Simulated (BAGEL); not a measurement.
**C4H6 (SMILES C1[C@H]2C[C@@H]12): a chain of runs**

Wanted: the energy (RI-MP2/cc-pVDZ), then a single-point energy (RI-MP2/cc-pV(D+d)Z), then a single-point energy, then the energy (RI-MP2/cc-pVTZ), then the energy, then a single-point energy (RI-MP2/cc-pV(T+d)Z), then the energy of C4H6. 

Program for the calculation: BAGEL 1.2.2.

4 further runs of the same task are left out: 4 set aside as unsound or not needed.

## 1. The system as given

The species is C4H6 (10 atoms), meant as a singlet with charge 0. As SMILES, `C1[C@H]2C[C@@H]12`. The C3–H8 distance was set to 1.410 Å, away from the relaxed value.

Bond lengths: C1–C2 1.495 Å, C2–C3 1.495 Å, C1–C4 1.495 Å, C2–C4 1.481 Å, C3–C4 1.496 Å, C1–H5 1.085 Å, C1–H6 1.083 Å, C2–H7 1.069 Å, C3–H9 1.083 Å, C4–H10 1.068 Å. Some angles: C1–C2–C3 96.1°, C1–C2–C4 60.3°, C3–C2–C4 60.3°, C2–C1–C4 59.4°, C2–C3–C4 59.3°, C1–C4–C2 60.3°, C1–C4–C3 96.1°, C2–C4–C3 60.3°, C1–C2–H7 131.9°, C3–C2–H7 131.9°. A long bond or contact: C3–H8 1.410 Å.

## 2. A single-point energy at RI-MP2/cc-pVDZ (density fitting with tzvpp-jkfit, property bond stretch) (run 1)

Contents of input.json:

```json
{ "bagel" : [

{
  "title" : "molecule",
  "basis" : "cc-pvdz.json",
  "df_basis" : "tzvpp-jkfit",
  "angstrom" : true,
  "geometry" : [
    { "atom" : "C", "xyz" : [       0.517186,      -0.478968,      -0.880757 ] },
    { "atom" : "C", "xyz" : [      -0.719694,       0.326142,      -0.640197 ] },
    { "atom" : "C", "xyz" : [      -0.508154,       0.509082,       0.828733 ] },
    { "atom" : "C", "xyz" : [       0.584716,       0.820462,      -0.143577 ] },
    { "atom" : "H", "xyz" : [       0.657236,      -1.403088,      -0.330067 ] },
    { "atom" : "H", "xyz" : [       0.912906,      -0.511058,      -1.888887 ] },
    { "atom" : "H", "xyz" : [      -1.466894,       0.702332,      -1.305547 ] },
    { "atom" : "H", "xyz" : [      -0.388160,      -0.632980,       1.647760 ] },
    { "atom" : "H", "xyz" : [      -1.007164,       1.339442,       1.313513 ] },
    { "atom" : "H", "xyz" : [       1.168776,       1.700872,      -0.302207 ] }
  ]
},

{
  "title" : "hf"
},

{
  "title" : "mp2",
  "ncore" : 4
}

]}
```

The basis set cc-pVDZ is read from a file made from the Basis Set Exchange's data (not shown).

Launch:

```console
$ BAGEL_NUM_THREADS=1 BAGEL input.json > input.out
```

Output:

```text
* using 1 threads per process

  ===============================================================
  ===============================================================

  *** Geometry ***

  { "atom" : "C", "xyz" : [      0.977340,     -0.905118,     -1.664390 ] },
  { "atom" : "C", "xyz" : [     -1.360025,      0.616319,     -1.209797 ] },
  { "atom" : "C", "xyz" : [     -0.960272,      0.962026,      1.566078 ] },
[... 6 lines of this table left out ...]
  { "atom" : "H", "xyz" : [      2.208667,      3.214182,     -0.571088 ] },

[... 23 lines left out ...]
    * SCF iteration converged.
[... 1 line left out ...]
    * Permanent dipole moment:
[... 2 lines left out ...]
    * METHOD: HF                                   1.16

  *** RHF ***

  === Nuclear Repulsion ===
   115.7534864234

      * DIIS with orbital gradients will be used.

  === RHF iteration (cc-pvdz.json) ===
      0       -154.84396168          0.00000000           0.07
    * SCF iteration converged.

    * Permanent dipole moment:
           (    0.009077,    -0.340118,     0.315557) a.u.

  === DF-MP2 calculation ===

    * freezing 4 orbitals
    * 3-index integral transformation done
    * assembly done

      MP2 correlation energy:   -0.5534283651      0.07

      MP2 total energy:       -155.3973900499

    * METHOD: MP2                                  0.28

  ===============================================================
```

Run time: 2.3 s. Hardware: 1 thread of Intel Xeon at 2.50GHz (Skylake/Cascade Lake), shared host; peak memory 0.098 GiB.

## 3. The energy at RI-MP2/cc-pV(D+d)Z (density fitting with tzvpp-jkfit, property bond stretch) (run 2)

Contents of mp2.json:

```json
{ "bagel": [

{
  "title": "molecule",
  "basis": "cc-pv_d+d_z.json",
  "df_basis": "tzvpp-jkfit",
  "angstrom": "true",
  "geometry": [
    { "atom": "C", "xyz": [       0.544880,      -0.742550,      -0.691730 ] },
    { "atom": "C", "xyz": [      -0.692000,       0.062560,      -0.451170 ] },
    { "atom": "C", "xyz": [      -0.480460,       0.245500,       1.017760 ] },
    { "atom": "C", "xyz": [       0.612410,       0.556880,       0.045450 ] },
    { "atom": "H", "xyz": [       0.684930,      -1.666670,      -0.141040 ] },
    { "atom": "H", "xyz": [       0.940600,      -0.774640,      -1.699860 ] },
    { "atom": "H", "xyz": [      -1.439200,       0.438750,      -1.116520 ] },
    { "atom": "H", "xyz": [      -0.388160,      -0.632980,       1.647760 ] },
    { "atom": "H", "xyz": [      -0.979470,       1.075860,       1.502540 ] },
    { "atom": "H", "xyz": [       1.196470,       1.437290,      -0.113180 ] }
  ]
},

{
  "title": "hf"
},

{
  "title": "mp2",
  "ncore": 4
}

]}
```

The basis set cc-pV(D+d)Z is read from a file made from the Basis Set Exchange's data (not shown).

Launch:

```console
$ BAGEL_NUM_THREADS=1 BAGEL mp2.json > mp2.out
```

Output:

```text
* using 1 threads per process

  ===============================================================
  ===============================================================

  *** Geometry ***

  { "atom" : "C", "xyz" : [      1.029674,     -1.403216,     -1.307180 ] },
  { "atom" : "C", "xyz" : [     -1.307690,      0.118221,     -0.852588 ] },
  { "atom" : "C", "xyz" : [     -0.907938,      0.463928,      1.923288 ] },
[... 6 lines of this table left out ...]
  { "atom" : "H", "xyz" : [      2.261001,      2.716084,     -0.213879 ] },

[... 23 lines left out ...]
    * SCF iteration converged.
[... 1 line left out ...]
    * Permanent dipole moment:
[... 2 lines left out ...]
    * METHOD: HF                                   0.81

  *** RHF ***

  === Nuclear Repulsion ===
   116.8917342896

      * DIIS with orbital gradients will be used.

  === RHF iteration (cc-pv_d+d_z.json) ===
      0       -154.88247093          0.00000000           0.07
    * SCF iteration converged.

    * Permanent dipole moment:
           (    0.027963,    -0.213453,     0.140064) a.u.

  === DF-MP2 calculation ===

    * freezing 4 orbitals
    * 3-index integral transformation done
    * assembly done

      MP2 correlation energy:   -0.5486649153      0.06

      MP2 total energy:       -155.4311358501

    * METHOD: MP2                                  0.22

  ===============================================================
```

It took 1.8 s on 1 thread of Intel Xeon at 2.50GHz (Skylake/Cascade Lake), shared host; peak memory 0.098 GiB.

Runs 3 to 6 aren't shown in full; the table further down has their settings and results.

## 4. A single-point energy at RI-MP2/cc-pV(T+d)Z (density fitting with tzvpp-jkfit, property bond stretch) (run 7)

Contents of mp2.json:

```json
{ "bagel" : [

{
  "title" : "molecule",
  "basis" : "cc-pv_t+d_z.json",
  "df_basis" : "tzvpp-jkfit",
  "angstrom" : "true",
  "geometry" : [
    { "atom" : "C", "xyz" : [    0.517186,   -0.478968,   -0.880757 ] },
    { "atom" : "C", "xyz" : [   -0.719694,    0.326142,   -0.640197 ] },
    { "atom" : "C", "xyz" : [   -0.508154,    0.509082,    0.828733 ] },
    { "atom" : "C", "xyz" : [    0.584716,    0.820462,   -0.143577 ] },
    { "atom" : "H", "xyz" : [    0.657236,   -1.403088,   -0.330067 ] },
    { "atom" : "H", "xyz" : [    0.912906,   -0.511058,   -1.888887 ] },
    { "atom" : "H", "xyz" : [   -1.466894,    0.702332,   -1.305547 ] },
    { "atom" : "H", "xyz" : [   -0.388160,   -0.632980,    1.647760 ] },
    { "atom" : "H", "xyz" : [   -1.007164,    1.339442,    1.313513 ] },
    { "atom" : "H", "xyz" : [    1.168776,    1.700872,   -0.302207 ] }
  ]
},
{
  "title" : "hf"
},
{
  "title" : "mp2",
  "ncore" : 4
}

]}
```

The basis set cc-pV(T+d)Z is read from a file made from the Basis Set Exchange's data (not shown).

Launch:

```console
$ BAGEL_NUM_THREADS=1 BAGEL mp2.json > mp2.out
```

Output:

```text
* using 1 threads per process

  ===============================================================
  ===============================================================

  *** Geometry ***

  { "atom" : "C", "xyz" : [      0.977340,     -0.905118,     -1.664390 ] },
  { "atom" : "C", "xyz" : [     -1.360025,      0.616319,     -1.209797 ] },
  { "atom" : "C", "xyz" : [     -0.960272,      0.962026,      1.566078 ] },
[... 6 lines of this table left out ...]
  { "atom" : "H", "xyz" : [      2.208667,      3.214182,     -0.571088 ] },

[... 23 lines left out ...]
    * SCF iteration converged.
[... 1 line left out ...]
    * Permanent dipole moment:
[... 2 lines left out ...]
    * METHOD: HF                                   4.04

  *** RHF ***

  === Nuclear Repulsion ===
   115.7534864234

      * DIIS with orbital gradients will be used.

  === RHF iteration (cc-pv_t+d_z.json) ===
      0       -154.88431736          0.00000000           0.25
    * SCF iteration converged.

    * Permanent dipole moment:
           (    0.005928,    -0.331974,     0.315707) a.u.

  === DF-MP2 calculation ===

    * freezing 4 orbitals
    * 3-index integral transformation done
    * assembly done

      MP2 correlation energy:   -0.6708009076      0.34

      MP2 total energy:       -155.5551182631

    * METHOD: MP2                                  0.97

  ===============================================================
```

It took 6.6 s on 1 thread of Intel Xeon at 2.50GHz (Skylake/Cascade Lake), shared host; peak memory 0.25 GiB.

## 5. All runs side by side

```tsv
run	level	partner	energy (Eh)	correlation energy (mEh)	wall time
1	RI-MP2/cc-pVDZ (density fitting with tzvpp-jkfit, property bond stretch)	bond moved	-155.397390	-553.4	2.3 s
2	RI-MP2/cc-pV(D+d)Z (density fitting with tzvpp-jkfit, property bond stretch)	base	-155.431136	-548.7	1.8 s
3	RI-MP2/cc-pV(D+d)Z (density fitting with tzvpp-jkfit, property bond stretch)	bond moved	-155.397390	-553.4	1.7 s
4	RI-MP2/cc-pVTZ (density fitting with tzvpp-jkfit, property bond stretch)	base	-155.591673	-667.2	5.1 s
5	RI-MP2/cc-pVTZ (density fitting with tzvpp-jkfit, property bond stretch)	bond moved	-155.555118	-670.8	5.4 s
6	RI-MP2/cc-pV(T+d)Z (density fitting with tzvpp-jkfit, property bond stretch)	base	-155.591673	-667.2	6 s
7	RI-MP2/cc-pV(T+d)Z (density fitting with tzvpp-jkfit, property bond stretch)	bond moved	-155.555118	-670.8	6.6 s
```

## 6. What came out

| quantity | value |
| --- | --- |
| run 7, RI-MP2/cc-pV(T+d)Z: total energy | -155.55512 Eh |
| run 7, RI-MP2/cc-pV(T+d)Z: correlation energy (4 core orbitals frozen) | -670.8 mEh |
| energy change with the C3–H8 bond stretched from 1.085 to 1.410 Å, RI-MP2/cc-pV(D+d)Z | 0.918 eV |
| energy change with the C3–H8 bond stretched from 1.085 to 1.410 Å, RI-MP2/cc-pVTZ | 0.995 eV |
| energy change with the C3–H8 bond stretched from 1.085 to 1.410 Å, RI-MP2/cc-pV(T+d)Z | 0.995 eV |

What this shows: At RI-MP2/cc-pV(D+d)Z: with the C3–H8 bond stretched from 1.085 to 1.410 Å the energy rises by 0.92 eV (88.6 kJ/mol). The first shape isn't relaxed at this level, so the change isn't measured from a minimum. At RI-MP2/cc-pVTZ: with the C3–H8 bond stretched from 1.085 to 1.410 Å the energy rises by 0.99 eV (22.9 kcal/mol). At RI-MP2/cc-pV(T+d)Z: with the C3–H8 bond stretched from 1.085 to 1.410 Å the energy rises by 0.99 eV (96.0 kJ/mol). All runs together took 29 s, the longest 6.6 s.
